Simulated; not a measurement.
**How the smallest direct gap on the k points sampled of ZnGa2Te4 (I-4, No. 82; structure not from a measured cell) moves with the method**

No measured value is used here.

```json
[
 {"level (code)": "LDA", "value (eV)": "1.03"},
 {"level (code)": "PBEsol+SOC", "value (eV)": "0.83"},
 {"level (code)": "r²SCAN+SOC", "value (eV)": "…"}
]
```

Q: Complete the blanks.

A: 
- r²SCAN+SOC, value (eV): 1.30

Computed values are for a static lattice. Spin–orbit coupling is included only where a level's name says +SOC; with heavier elements it mostly lowers gaps and can invert bands.  Values are at the PBEsol cell. Cutoffs differ between the levels. The program's density-functional and Hartree–Fock values are scalar-relativistic unless marked +SOC, with PAW data made under PBE.
